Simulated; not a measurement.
C6H11, relaxed as a doublet with UKS PBE0-D4/def2-SVP, starting from the GFN2-xTB geometry. Force threshold 0.02 eV/Å.

The relaxation made no stability test and no search for a lower SCF solution. Another isomer (doublet) lies 0.18 eV lower at PBE0-D4/def2-TZVP; other spin states weren't run for this one.

Start:

Cartesian coordinates in Å:
```
C 0.362 -1.121 -0.691
C 0.755 0.298 -1.092
C -1.253 -0.002 0.807
C -0.058 0.715 1.293
C 0.819 1.229 0.126
C -1.071 -1.107 -0.161
H -2.238 0.254 1.150
H 0.437 -1.790 -1.550
H 1.718 0.291 -1.605
H -0.337 1.545 1.943
H 1.850 1.320 0.476
H -1.773 -0.991 -0.998
H 0.009 0.669 -1.800
H 0.561 0.030 1.891
H 1.046 -1.486 0.078
H 0.483 2.225 -0.164
H -1.310 -2.079 0.297
```

(1) Estimate the energy that the relaxation releases and the steps that it takes.

(2) Does the start keep its bonding?

(3) Predict the relaxed structure.

## Answers

(1) 4.4 kJ/mol, in 5 steps; 19 s on 4 threads of Arm Neoverse V1 on a shared host. No frequencies were taken in this run, so the end may be a saddle point.

(2) By distances, no bond broke or formed. The bond that changes most is C3–H7, from 1.07 to 1.09 Å (atoms count from 1).

(3) 
```xyz
17

C     0.353   -1.122   -0.720
C     0.773    0.295   -1.095
C    -1.268    0.002    0.807
C    -0.076    0.754    1.286
C     0.832    1.225    0.130
C    -1.072   -1.111   -0.166
H    -2.249    0.156    1.265
H     0.419   -1.793   -1.590
H     1.744    0.292   -1.616
H    -0.371    1.607    1.915
H     1.868    1.300    0.499
H    -1.792   -1.011   -1.003
H     0.039    0.686   -1.821
H     0.523    0.096    1.952
H     1.049   -1.528    0.035
H     0.543    2.243   -0.173
H    -1.315   -2.091    0.295
```
Bond lengths: 6 × C–C 1.49 to 1.54 Å; 11 × C–H 1.09 to 1.11 Å.
